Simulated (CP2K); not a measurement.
# PM3 run of CH6PSi− (SMILES C[SiH2][PH-])

What is the energy change on altering one bond length of CH6PSi− at PM3? 

The calculation is run with CP2K 2026.2.

5 further runs of the same task are left out: 1 that didn't finish, 4 set aside as unsound or not needed.

## 1. The system as given

The species is CH6PSi− (9 atoms), meant as a singlet with charge -1. SMILES: `C[SiH2][PH-]`. Geometry: relaxed at GFN2-xTB. This is one conformer, not always the lowest.

Bond lengths: C1–Si2 1.901 Å, Si2–P3 2.146 Å, C1–H4 1.085 Å, C1–H5 1.087 Å, C1–H6 1.086 Å, Si2–H7 1.489 Å, Si2–H8 1.490 Å, P3–H9 1.362 Å. Some angles: C1–Si2–P3 112.4°, C1–Si2–H7 104.2°, C1–Si2–H8 104.2°, P3–Si2–H7 116.9°, P3–Si2–H8 116.9°, Si2–C1–H4 111.0°, Si2–C1–H5 110.9°, Si2–C1–H6 111.0°, Si2–P3–H9 92.6°, H7–Si2–H8 100.6°.

## 2. A single-point energy at PM3

Contents of molecule.pdb:

```
HETATM    1 C    MOL A   1      -0.757   0.815  -0.758  1.00  0.00           C
HETATM    2 Si   MOL A   1       0.447  -0.394   0.080  1.00  0.00          SI
HETATM    3 P    MOL A   1       0.082  -0.586   2.186  1.00  0.00           P
HETATM    4 H    MOL A   1      -1.784   0.484  -0.644  1.00  0.00           H
HETATM    5 H    MOL A   1      -0.545   0.898  -1.821  1.00  0.00           H
HETATM    6 H    MOL A   1      -0.680   1.806  -0.321  1.00  0.00           H
HETATM    7 H    MOL A   1       1.794   0.092  -0.328  1.00  0.00           H
HETATM    8 H    MOL A   1       0.345  -1.636  -0.737  1.00  0.00           H
HETATM    9 H    MOL A   1       1.098  -1.479   2.344  1.00  0.00           H
END
```

Contents of calc.inp:

```
&GLOBAL
  PROJECT calc
  RUN_TYPE ENERGY
  PRINT_LEVEL MEDIUM
&END GLOBAL

&FORCE_EVAL
  METHOD Quickstep
  &DFT
    CHARGE -1
    MULTIPLICITY 1
    &QS
      METHOD PM3
      EPS_DEFAULT 1.0E-10
      &SE
        &COULOMB
          CUTOFF [angstrom] 50
          RC_RANGE [angstrom] 0
        &END COULOMB
        &EXCHANGE
          CUTOFF [angstrom] 50
          RC_RANGE [angstrom] 0
        &END EXCHANGE
      &END SE
    &END QS
    &POISSON
      PERIODIC NONE
      POISSON_SOLVER ANALYTIC
    &END POISSON
    &SCF
      SCF_GUESS ATOMIC
      EPS_SCF 1.0E-07
      MAX_SCF 80
      ADDED_MOS 2
      &DIAGONALIZATION
        ALGORITHM STANDARD
      &END DIAGONALIZATION
      &MIXING
        METHOD DIRECT_P_MIXING
        ALPHA 0.4
      &END MIXING
    &END SCF
    &PRINT
      &MOMENTS
        PERIODIC F
        REFERENCE COM
        MAX_MOMENT 1
      &END MOMENTS
      &MO ON
        ENERGIES T
        OCCUPATION_NUMBERS T
        NDIGITS 6
        &EACH
          QS_SCF 0
        &END EACH
        ADD_LAST NUMERIC
      &END MO
      &HIRSHFELD OFF
      &END HIRSHFELD
    &END PRINT
  &END DFT
  &SUBSYS
    &CELL
      ABC [angstrom] 11.6 11.4 12.2
      PERIODIC NONE
    &END CELL
    &TOPOLOGY
      COORD_FILE_NAME molecule.pdb
      COORD_FILE_FORMAT PDB
      CONN_FILE_FORMAT OFF
      &CENTER_COORDINATES
      &END CENTER_COORDINATES
    &END TOPOLOGY
  &END SUBSYS
&END FORCE_EVAL
```

On the command line:

```sh
$ OMP_NUM_THREADS=1 cp2k.psmp -i calc.inp > calc.out 2>&1
```

Output, cut to the lines that bear on the results:

```text
CP2K| version string:                                       CP2K version 2026.2
[...]
 GLOBAL| Method name                                                        CP2K
[...]
 GLOBAL| Run type                                                         ENERGY
[...]
                             - Atoms:                                          9
[...]
                             - Spherical basis functions:                     18
[...]
 Number of electrons:                                                         20
[...]
     1 P_Mix/Diag. 0.40E+00    0.0     0.81031972       -10.7823427757 -1.08E+01
[...]
    19 DIIS/Diag.  0.41E-07    0.0     0.00000009       -14.9101085793 -1.78E-14
  *** SCF run converged in    19 steps ***
  Core-core repulsion energy [eV]:                            757.83540422593921
  Core Hamiltonian energy [eV]:                              -596.85226744858187
  Two-electron integral energy [eV]:                        -1133.41564934252619
  Electronic energy [eV]:                                   -1163.56009211984519
  Total energy [eV]:                                         -405.72468789390587
  Atomic reference energy [eV]:                               404.36112045061526
  Heat of formation [kcal/mol]:                               -31.44461473937361
[...]
 SE_DIPOLE| Moment [Debye]         -0.66548950      -0.81763563       5.82248955
 SE_DIPOLE| Derivative [a.u.]       0.00000000       0.00000000       0.00000000
 ENERGY| Total FORCE_EVAL ( QS ) energy [hartree]            -14.910108579286781
[...]
```

Run time: 0.91 s. Hardware: 1 thread of Intel Xeon 6975P-C (Granite Rapids), shared host; peak memory 0.18 GiB.

## 3. The distorted shape

Contents of molecule.pdb:

```
HETATM    1 C    MOL A   1      -0.877   0.936  -0.842  1.00  0.00           C
HETATM    2 Si   MOL A   1       0.447  -0.394   0.080  1.00  0.00          SI
HETATM    3 P    MOL A   1       0.082  -0.586   2.186  1.00  0.00           P
HETATM    4 H    MOL A   1      -1.905   0.605  -0.727  1.00  0.00           H
HETATM    5 H    MOL A   1      -0.666   1.019  -1.905  1.00  0.00           H
HETATM    6 H    MOL A   1      -0.800   1.927  -0.405  1.00  0.00           H
HETATM    7 H    MOL A   1       1.794   0.092  -0.328  1.00  0.00           H
HETATM    8 H    MOL A   1       0.345  -1.636  -0.737  1.00  0.00           H
HETATM    9 H    MOL A   1       1.098  -1.479   2.344  1.00  0.00           H
END
```

Contents of molecule.inp:

```
&FORCE_EVAL
    METHOD QS
    &DFT
        CHARGE -1
        MULTIPLICITY 1
        &QS
            METHOD PM3
            EPS_DEFAULT 1.0E-10
            &SE
                &COULOMB
                    CUTOFF [angstrom] 50
                    RC_RANGE [angstrom] 0
                &END
                &EXCHANGE
                    CUTOFF [angstrom] 50
                    RC_RANGE [angstrom] 0
                &END
            &END
        &END
        &POISSON
            PERIODIC NONE
            POISSON_SOLVER ANALYTIC
        &END
        &SCF
            SCF_GUESS ATOMIC
            EPS_SCF 1.0E-07
            MAX_SCF 80
            ADDED_MOS 2
            &DIAGONALIZATION
                ALGORITHM STANDARD
            &END
            &MIXING
                METHOD DIRECT_P_MIXING
                ALPHA 0.4
            &END
        &END
        &PRINT
            &MOMENTS
                PERIODIC F
                REFERENCE COM
                MAX_MOMENT 1
            &END
            &MO ON
                ENERGIES T
                OCCUPATION_NUMBERS T
                NDIGITS 6
                &EACH
                    QS_SCF 0
                &END
                ADD_LAST NUMERIC
            &END
            &HIRSHFELD OFF
            &END
        &END
    &END
    &SUBSYS
        &CELL
            ABC [angstrom] 11.7 11.6 12.2
            PERIODIC NONE
        &END
        &TOPOLOGY
            COORD_FILE_NAME molecule.pdb
            COORD_FILE_FORMAT PDB
            CONN_FILE_FORMAT OFF
            &CENTER_COORDINATES
            &END
        &END
    &END
&END
&GLOBAL
    PROJECT molecule
    RUN_TYPE ENERGY
    PRINT_LEVEL MEDIUM
&END
```

On the command line:

```sh
$ OMP_NUM_THREADS=1 cp2k.psmp -i molecule.inp > molecule.out 2>&1
```

Output, cut to the lines that bear on the results:

```text
CP2K| version string:                                       CP2K version 2026.2
[...]
 GLOBAL| Method name                                                        CP2K
[...]
 GLOBAL| Run type                                                         ENERGY
[...]
                             - Atoms:                                          9
[...]
                             - Spherical basis functions:                     18
[...]
 Number of electrons:                                                         20
[...]
     1 P_Mix/Diag. 0.40E+00    0.0     0.81049051       -10.8139793535 -1.08E+01
[...]
    23 DIIS/Diag.  0.86E-07    0.0     0.00000008       -14.9025524543 -4.62E-14
  *** SCF run converged in    23 steps ***
  Core-core repulsion energy [eV]:                            741.95324274826771
  Core Hamiltonian energy [eV]:                              -594.85514630884791
  Two-electron integral energy [eV]:                        -1105.23434342987525
  Electronic energy [eV]:                                   -1147.47231802378542
  Total energy [eV]:                                         -405.51907527551788
  Atomic reference energy [eV]:                               404.36112045061526
  Heat of formation [kcal/mol]:                               -26.70307474252389
[...]
 SE_DIPOLE| Moment [Debye]         -0.69874001      -0.77831092       5.77513000
 SE_DIPOLE| Derivative [a.u.]       0.00000000       0.00000000       0.00000000
 ENERGY| Total FORCE_EVAL ( QS ) energy [hartree]            -14.902552454266758
[...]
```

Run time: 0.93 s. Hardware: 1 thread of Intel Xeon 6975P-C (Granite Rapids), shared host; peak memory 0.19 GiB.

## 4. Results

At PM3:

| quantity | value |
| --- | --- |
| first shape: total energy | -14.91011 Eh |
| first shape: HOMO energy | -2.36 eV |
| first shape: LUMO energy | 4.02 eV |
| first shape: HOMO–LUMO gap | 6.38 eV |
| first shape: heat of formation | -31.4 kcal/mol |
| distorted shape: total energy | -14.90255 Eh |
| distorted shape: HOMO energy | -2.39 eV |
| distorted shape: LUMO energy | 3.95 eV |
| distorted shape: HOMO–LUMO gap | 6.34 eV |
| distorted shape: heat of formation | -26.7 kcal/mol |
| energy change with the C1–Si2 bond stretched from 1.901 to 2.091 Å | 0.206 eV |

With the C1–Si2 bond stretched from 1.901 to 2.091 Å the energy rises by 0.21 eV (19.8 kJ/mol). The first shape isn't relaxed at this level, so the change isn't measured from a minimum.
